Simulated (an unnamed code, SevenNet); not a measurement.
## Bulk modulus B0 of cubic perovskite BaSnO3 at several levels of theory

No measured value is used here.

| level (code) | value (GPa) | cell (Å³/atom) |
|---|---|---|
| SevenNet-0 | 135 | 14.68 |
| LDA (unnamed code) | 166 | 13.61 |
| PBE (unnamed code) | 133 | 14.56 |
| RPBE (unnamed code) | … | 14.98 |
| PBE-D3(BJ) (unnamed code) | 141 | 14.29 |
| rVV10 (unnamed code) | 135 | 14.70 |
| r²SCAN+rVV10 (unnamed code) | 163 | 13.97 |
| HSE06 (unnamed code) | … | 14.00 |

Task: Complete the blanks.

Result: 
- RPBE (unnamed code), value (GPa): 120
- HSE06 (unnamed code), value (GPa): 160

Each level is taken at its own relaxed cell. Cutoffs and k meshes differ between the levels. The unnamed code's density-functional and Hartree–Fock values are scalar-relativistic unless marked +SOC, with PAW data made under PBE.

Machine-learned potentials (SevenNet-0) are trained on DFT data: a solid inside that data is no test of them.
